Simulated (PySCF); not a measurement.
Geometries of 2 isomers of C3H2ClF, from PBE0-D3(BJ)/def2-SVP geometry optimisation, gas phase (PySCF). One conformer each, no zero-point energy, no frequencies.

Problem. Which is lower in electronic energy at this level?
A.
```xyz
7
angstrom
F     -1.967    0.916   -0.024
C     -0.752    0.450   -0.020
C      0.525    0.638   -0.057
Cl     1.900    1.600   -0.146
C      0.038   -0.804    0.046
H      0.108   -1.461   -0.837
H      0.145   -1.341    1.004
```
B.
```xyz
7
angstrom
F      1.309    0.136   -1.276
C      0.137    0.178   -0.598
Cl    -1.096    0.857   -1.686
C      0.105    0.394    0.836
C     -0.186   -0.815    0.409
H      0.225    1.095    1.660
H     -0.479   -1.840    0.625
```

Solution. B. That is `FC1(Cl)C=C1`, 11.6 kcal/mol below the other.

| SMILES | atoms numbered as above | E (Eh) | relative (kcal/mol) | relative (kJ/mol) | dipole (D) |
| --- | --- | --- | --- | --- | --- |
| FC1(Cl)C=C1 | [F:1][C:2]1([Cl:3])[CH:4]=[CH:5]1 | -674.78387 | 0.0 | 0.0 | 2.86 |
| FC1=C(Cl)C1 | [F:1][C:2]1=[C:3]([Cl:4])[CH2:5]1 | -674.76530 | 11.6 | 48.7 | 0.65 |

Timing: of two timed runs behind this (PBE0-D3(BJ)/def2-SVP geometry optimisation; inputs of 7 atoms), the shorter needed 11 s of wall time and the longer 17 s, on one thread (processor not recorded).
